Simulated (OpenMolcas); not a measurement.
**doublet [C6H10]+: a scaling law for ROMP2**

[C6H10]+: 16 atoms, total charge +1, spin state doublet. As SMILES of the parent species, `CC1CC=CC1`. The coordinates come from a GFN2-xTB relaxation. This is one conformer, not always the lowest. That shape belongs to the parent species and isn't relaxed for this state.

ROMP2 (spherical functions), 6 core orbitals frozen, energy, OpenMolcas 26.06, on 1 thread of Intel Xeon Platinum 8488C (Sapphire Rapids), shared host. N is the number of basis functions, t the processor time.

| basis | N | t (s) | ln N | ln t |
| --- | --- | --- | --- | --- |
| STO-3G | 40 | 3.2 | 3.689 | 1.163 |
| 3-21G | 74 | 8.2 | 4.304 | 2.104 |
| 6-31G(d) | 104 | 23 | 4.644 | 3.135 |
| 6-31G(d,p) | 134 | ? | 4.898 | ? |

Task: Fit t = C·Nᵖ to the known rows and estimate the time in 6-31G(d,p).

Result: 
1. Means of the 3 rows: ln N = 4.21233, ln t = 2.1340.
2. Σ(Δln N)² = 0.46862, Σ(Δln N·Δln t) = 0.9375, so the slope is 0.9375/0.46862 = 2.0006.
3. Intercept: 2.1340 − (2.0006) × 4.21233 = -6.2932. The largest residual of the fit is 0.213.
4. ln t = -6.2932 + 2.0006 × 4.898, so t ≈ 33 s.

The run took 57 s, so the estimate is too short by a factor of about 1.7. The fitted power is 2.0, with the electron count fixed. The times don't lie on a line: the count of functions alone doesn't set the cost here, and shared hosts add noise. Fixed start-up costs flatten the line at the short runs, so it runs low for the long one.
